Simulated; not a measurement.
How the bulk modulus of cubic perovskite KNbO3 (cubic high-temperature phase) moves with the method

No measured value is used here.

```csv
level (code),value (GPa),cell (Å³/atom)
LDA,205,12.36
PBE,[?],13.06
PBEsol,190,12.67
r²SCAN,195,12.76
HSE06,202,12.62
```

Question: What belongs in the gaps?

Answer: 
- PBE, value (GPa): 176

LDA, PBE, PBEsol, r²SCAN, HSE06: the relaxation could not lower the start's symmetry, so the cell can be a saddle point above a distorted one. Each level is taken at its own relaxed cell. Cutoffs and k meshes differ between the levels. The program's density-functional and Hartree–Fock values are scalar-relativistic unless marked +SOC, with PAW data made under PBE.
